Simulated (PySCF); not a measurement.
Gas-phase reaction: N2 + 2 HF = N2H2 + F2

Computed with PySCF (xtb for GFN2) and rigid-rotor harmonic-oscillator thermochemistry at 1 bar. The comparison is the NASA 1993 polynomial table, which mixes measured and estimated data. † marks an energy on the PBE0/def2-TZVP geometry and frequencies; other levels use their own. MP2 and CCSD(T) freeze the core. All species are closed-shell singlets. MP2 isn't extrapolated to the basis-set limit; its ΔH°(298 K) is 767.8 kJ in def2-SVP and 793.5 kJ in def2-TZVPP. CCSD(T) isn't extrapolated to the basis-set limit; its ΔH°(298 K) is 719.5 kJ in def2-SVP and 745.4 kJ in def2-TZVPP. The harmonic model lacks anharmonicity and excited electronic states, which grow with temperature; levels with a mode under 35 cm⁻¹ are left out. The table's entry may be an old estimate for N2H2 (not checked at source).

```csv
level,"ΔH°(298 K), kJ",minus table,"ΔG°(1800 K), kJ"
table,757.0,-,979.9
CCSD(T)/def2-SVP†,719.5,-37.5,948.8
CCSD(T)/def2-TZVPP†,745.4,-11.6,974.7
GFN2-xTB,359.3,-397.7,581.6
HF/def2-TZVP†,808.5,51.5,1037.8
M06-2X/def2-TZVP†,741.9,-15.1,971.2
MP2/def2-SVP†,767.8,10.8,997.1
MP2/def2-TZVPP†,793.5,36.5,1022.8
PBE0/def2-QZVP†,711.9,-45.1,941.2
PBE0/def2-SVP†,662.7,-94.3,892.0
ωB97M-V/def2-TZVP†,715.8,-41.2,945.1
ωB97X-V/def2-TZVP†,705.4,-51.6,934.7
```
